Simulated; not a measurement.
Input for the program: R-CCSD(T)/aug-cc-pVDZ on CH4 (SMILES C).

Input:
```yaml
crystal:
  periodic: [false, false, false]
  atoms:
    - {symbol: C, position_ang: [-0.01156327, -0.11300561, 2.89011550]}
    - {symbol: H, position_ang: [0.99656198, 0.20099050, 2.62119214]}
    - {symbol: H, position_ang: [-0.67512044, 0.75185024, 2.89035600]}
    - {symbol: H, position_ang: [-0.37225496, -0.85410555, 2.17801605]}
    - {symbol: H, position_ang: [0.00284445, -0.54893085, 3.88768074]}
basis:
  gaussian:
    orbitals: aug-cc-pVDZ
magnetization: {spin_polarized: false}
correlation: {method: ccsd_t, electrons: outside_noble_gas}
scf: {lower_state_search: off}
```

It printed:

```
WARN dft: RAYON_NUM_THREADS=1 ignored (pool sized by the plan → 1); use --threads N
Functional definition: HF
these checks for a lower state are left out or cut short: stability, starts, cluster_reference, orbital_swaps, neighbouring_geometries, increment
integrals: 0.03 GiB planned
572 factors; integrals over basis functions are off by at most 9.2e-4 eV
mean field: 0.07 GiB planned
mean field evaluation 1: about -1092.4791 eV, gradient 2.4e1 eV
mean field evaluation 2: about -1092.4791 eV, gradient 2.4e1 eV
mean field evaluation 4: about -1093.8758 eV, gradient 1.5e0 eV
mean field evaluation 8: about -1093.8874 eV, gradient 1.9e-6 eV
mean field -1093.88735785 eV, -40.1996189375 hartree, gradient 2.3e-6 eV, S^2 0.000000; 0 other end points of the search recorded, 0 dependent functions left out
1 core orbitals not correlated
reference -1093.88735785 eV, -40.1996189375 hartree; 4, 4 occupied and 54, 54 virtual orbitals, 572 factors
second order -4.56867374 eV of doubles, -0.00000000 eV of singles
coupled cluster: 0.11 GiB planned
cycle   1  -5.04323444 eV  change   -4.7e-1 eV  update   4.2e-2
cycle   2  -5.19302274 eV  change   -1.5e-1 eV  update   1.3e-2
cycle   3  -5.20393782 eV  change   -1.1e-2 eV  update   2.9e-3
cycle   4  -5.20418803 eV  change   -2.5e-4 eV  update   7.9e-4
cycle   5  -5.20417698 eV  change    1.1e-5 eV  update   1.9e-4
cycle   6  -5.20421310 eV  change   -3.6e-5 eV  update   5.4e-5
cycle   7  -5.20422979 eV  change   -1.7e-5 eV  update   1.1e-5
cycle   8  -5.20423236 eV  change   -2.6e-6 eV  update   2.6e-6
perturbative correction -0.12222909 eV, -0.0044918361 hartree
Total energy: -1099.21381930 eV, -40.3953627853 hartree
Checks for a lower state left out: stability, starts, cluster_reference, orbital_swaps, neighbouring_geometries, increment
```

The calculation finished and met its thresholds.

Cost: very roughly 0.7 core-seconds.
